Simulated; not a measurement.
Ideal-gas functions of `FC1(Cl)CO1` at 298.15 K and 1 bar, from a frequency run at PBE0-D4/def2-TZVP.

Molar mass 96.49 g/mol, point group C1 (symmetry number 1), electronic degeneracy 1, moments of inertia 74.52, 137.949, 178.178 u Å². Harmonic wavenumbers (cm⁻¹, unscaled): 315, 362, 424, 522, 630, 839, 937, 1057, 1112, 1179, 1186, 1411, 1531, 3131, 3236.

Use S(trans) = R[1.5 ln M + 2.5 ln T − 1.1517]; rotational temperatures θ = 24.2544 K / I; S(rot) = R[ln(√π/σ · √(T³/θAθBθC)) + 1.5]; for each mode x = 1.438777 ν̃/T, S = R[x/(eˣ − 1) − ln(1 − e⁻ˣ)] and H = RT x/(eˣ − 1); 1 cm⁻¹ = 0.0119627 kJ/mol; R = 8.31446 J/(mol·K).

By hand: the entropy, in J/(mol·K).

Translation 165.8. Rotation: θ = 0.3255, 0.1758, 0.1361 K, giving 108.5. Vibration, mode by mode: 5.59, 4.66, 3.68, 2.53, 1.68, 0.74, 0.50, 0.31, 0.25, 0.19, 0.18, 0.07, 0.04, 0.00, 0.00, in all 20.4. Electronic 0.0. Sum 294.7 J/(mol·K).

By hand: H − E and G − E in kJ/mol, counted from the electronic energy.

Zero-point energy ½ × 17872 × 0.0119627 = 106.9; thermal vibration 4.2; translation, rotation and pV give 4 RT = 9.9. H − E = 121.0 kJ/mol, and G − E = 121.0 − 298.15 × 294.7/1000 = 33.1 kJ/mol.

Vibration gives 7 % of the entropy. The sum counts one conformer and one mirror image; others add a mixing term.

Wall times of runs on this molecule (7 atoms): PBE0-D4/def2-TZVP relaxation, 35 s; PBE0-D4/def2-TZVP vibrational analysis, 2 min. They ran on 2 threads of Arm Neoverse V1. The hosts were shared with other jobs. The program was a development build.
